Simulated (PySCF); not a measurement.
Calculated NMR parameters of CC(C)(C)N

* Formula: C4H11N
* SMILES: CC(C)(C)N
* Degrees of unsaturation: 0
* Carbon signals: 2
* Proton signals: 2

Bonds (- single, = double, # triple, : aromatic): C1-C2, C2-C3, C2-C4, C2-N5. C1 carries H6, H7, H8; C3 carries H9, H10, H11; C4 carries H12, H13, H14; N5 carries H15, H16.

Computed data (PySCF): structure optimised with PBE0-D3(BJ)/def2-TZVP, B97-2/pcSseg-2 with gauge-including orbitals. Single conformer, gas phase, equivalent nuclei averaged, relativity neglected.

References, each an isolated molecule treated in the same way: TMS for 1H (σref 31.64), 13C (σref 185.38); 15N (σref 261.75) vs NH3.

| carbon | δC, type | δH (multiplicity) | HMBC from (2–3 bonds) | span of the C tensor (ppm) |
| --- | --- | --- | --- | --- |
| C1/C3/C4 | 34.7, CH3 | 1.07 (s) | H6/H7/H8/H9/H10/H11/H12/H13/H14 | 51 |
| C2 | 50.9, C | – | H6/H7/H8/H9/H10/H11/H12/H13/H14 | 31 |

Other nuclei:
```json
{"atoms": "H15/H16", "nucleus": "1H", "environment": "hydrogen on an amine nitrogen", "δ (ppm)": "0.50", "σ (ppm)": "31.13"}
{"atoms": "N5", "nucleus": "15N", "environment": "amine nitrogen", "δ (ppm)": "71.6", "σ (ppm)": "190.2"}
```

- Carbon types of the structure: 1 × C, 3 × CH3, leaving 2 H on heteroatoms.
- δC 50.9: fully substituted sp3 carbon bonded to N; the inductive effect lowers its shielding.
- δC 34.7: methyl carbon; aliphatic region, no heteroatom directly attached.
- δH 1.07: hydrogen on a methyl carbon.
- δH 0.50: hydrogen on an amine nitrogen; labile proton, position sensitive to the medium.

Exchangeable OH/NH protons stand at their gas-phase positions; hydrogen bonding in a real sample shifts them, mostly to higher δ. Shifts are as computed. Against solution values, carbons near 30 ppm lie about +3 ppm off and those near 130 ppm about +7 ppm. Of 1211 compounds with measured shifts, 218 miss one by over three times the rms of a fit or turn the order of signals round; such compounds aren't used in these exercises. Experimental scales use liquid or dissolved standards, which lie at an offset from isolated NH3 (liquid NH3: subtract about 20 ppm).

The B97-2/pcSseg-2 NMR shielding run behind this (16 atoms in its input) took 51 s of wall time on one thread of Intel Xeon 6975P-C, with a peak memory of 1.4 GiB. The host was shared with other jobs.
